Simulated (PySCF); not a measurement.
These 8 structures share the formula C4H9NO. The calculation used PBE0-D3(BJ)/def2-SVP geometry optimisation, gas phase in PySCF. Energies are electronic, without zero-point or thermal terms, for one conformer each. No frequencies were run at this level. Point groups hold within 0.08 Å.

**Question.** Rank from lowest to highest electronic energy at this level (kJ/mol).
A. `[CH3:1][CH:2]([CH3:3])[C:4]([NH2:5])=[O:6]` with C1–C2–C4–N5 85°
B. `[CH3:1][CH2:2][CH2:3][C:4]([NH2:5])=[O:6]` with C1–C2–C3–C4 -176°, C2–C3–C4–N5 -171°
C. `[CH3:1][CH2:2][C:3](=[O:4])[NH:5][CH3:6]` with C1–C2–C3–O4 -8°, C2–C3–N5–C6 179° (N-methylpropionamide)
D. `[CH2:1]1[CH2:2][O:3][CH2:4][CH2:5][NH:6]1` with N6–C1–C2–O3 -54°, C1–C2–O3–C4 58°, C2–O3–C4–C5 -58°, O3–C4–C5–N6 54°
E. `CC(=O)N(C)C` (N,N-dimethylacetamide)
F. `[CH3:1][CH2:2][NH:3][C:4]([CH3:5])=[O:6]` with C1–C2–N3–C4 99°, C2–N3–C4–C5 -175° (N-ethylacetamide)
G. `[CH3:1][CH2:2][N:3]([CH3:4])[CH:5]=[O:6]` with C1–C2–N3–C4 80°, C2–N3–C5–O6 0° (methyl ethyl formamide)
H. `[CH3:1][CH2:2][CH2:3][NH:4][CH:5]=[O:6]` with C1–C2–C3–N4 -62°, C2–C3–N4–C5 -79°, C3–N4–C5–O6 -1°

**Answer.** A (0.0), B (2.4), F (12.6), C (19.8), H (35.5), E (43.9), G (51.2), D (127.8).

As drawn, the lowest has a C=O bond and a C(=O)–N unit, which the highest lacks. Neighbours about 10 kJ/mol apart or less (CC(C)C(N)=O and CCCC(N)=O; CCCC(N)=O and CCNC(C)=O; CCNC(C)=O and CCC(=O)NC; CCCNC=O and CC(=O)N(C)C; others) can change places with a better method, another conformer or zero-point energy.

| SMILES | E (Eh) | E rel (kJ/mol) | dipole (D) | point group | A, B, C (MHz) |
| --- | --- | --- | --- | --- | --- |
| CC(C)C(N)=O | -287.31310 | 0.0 | 3.63 | C1 | 4896, 2947, 2316 |
| CCCC(N)=O | -287.31218 | 2.4 | 3.61 | – | 8817, 1845, 1573 |
| CCNC(C)=O | -287.30829 | 12.6 | 3.61 | C1 | 7396, 2100, 1873 |
| CCC(=O)NC | -287.30554 | 19.8 | 3.66 | near Cs | 9364, 2075, 1757 |
| CCCNC=O | -287.29958 | 35.5 | 3.66 | C1 | 6836, 2052, 1984 |
| CC(=O)N(C)C | -287.29639 | 43.9 | 3.67 | near Cs | 4944, 3431, 2107 |
| CCN(C)C=O | -287.29359 | 51.2 | 3.75 | C1 | 4380, 3190, 2079 |
| C1COCCN1 | -287.26444 | 127.8 | 1.26 | Cs | 4934, 4650, 2708 |

Time and hardware: 8 timed runs behind this (PBE0-D3(BJ)/def2-SVP geometry optimisation; inputs of 15 atoms) took 24 to 95 s of wall time each (median 60 s), on one thread of various Arm Neoverse and Intel Xeon processors (where recorded). Some hosts were shared, so the times are rough.
